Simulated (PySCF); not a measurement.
# The electron affinity along group 16

Calculated with PySCF 2.14 from differences of total energies of unrestricted determinants, without spin-orbit coupling. Values in eV. The last column holds reference values (measured affinities from photodetachment; the arrow runs from anion to atom). Unmarked ones compare directly (S terms, centres of terms, or small fine structure); those marked * lie between the lowest fine-structure levels and include a spin-orbit shift.

```json
{"element": "O (def2-QZVPPD, non-relativistic)", "configurations": "[He] 2s2 2p5 → [He] 2s2 2p4", "UHF": "-0.576", "SCS-MP2 (valence)": "1.418", "CCSD (valence)": "1.202", "PBE": "1.790", "PBE0": "1.391", "SCS-MP2 (valence and next inner shell)": "1.420", "reference": "1.461"}
{"element": "S (def2-QZVPPD, non-relativistic)", "configurations": "[Ne] 3s2 3p5 → [Ne] 3s2 3p4", "UHF": "0.881", "SCS-MP2 (valence)": "1.987", "CCSD (valence)": "1.912", "PBE": "2.168", "PBE0": "2.065", "SCS-MP2 (valence and next inner shell)": "1.985", "reference": "2.077 *"}
{"element": "Se (def2-QZVPPD, non-relativistic)", "configurations": "[Ar] 3d10 4s2 4p5 → [Ar] 3d10 4s2 4p4", "UHF": "0.978", "SCS-MP2 (valence)": "1.947", "CCSD (valence)": "1.920", "PBE": "2.134", "PBE0": "2.057", "SCS-MP2 (valence and next inner shell)": "1.964", "reference": "2.021 *"}
{"element": "Te (def2-QZVPPD with the def2 core potential (28 electrons), ECP)", "configurations": "[Kr] 4d10 5s2 5p5 → [Kr] 4d10 5s2 5p4", "UHF": "1.053", "SCS-MP2 (valence)": "1.914", "CCSD (valence)": "1.909", "PBE": "2.072", "PBE0": "2.024", "SCS-MP2 (valence and next inner shell)": "1.943", "reference": "1.971 *"}
{"element": "Po (def2-QZVPPD with the def2 core potential (60 electrons), ECP)", "configurations": "[Xe] 4f14 5d10 6s2 6p5 → [Xe] 4f14 5d10 6s2 6p4", "UHF": "0.914", "SCS-MP2 (valence)": "1.754", "CCSD (valence)": "1.760", "PBE": "1.961", "PBE0": "1.897", "SCS-MP2 (valence and next inner shell)": "1.817", "reference": "n/a"}
```

The highest occupied level of the anion is positive for O⁻ at PBE, PBE0; S⁻ at PBE, PBE0; Se⁻ at PBE, PBE0; Te⁻ at PBE; Po⁻ at PBE, so there the basis helps to hold the electron.

For Po a determinant mixes LS terms or the coupling is close to jj, so these rows are model values.

"Valence" correlates the outer s and p shells and, in groups 3 to 12 and the f block, the outer d or f shell, open or full, or the next shell where the ion has no valence electron left; the wider scheme adds the next inner shell.
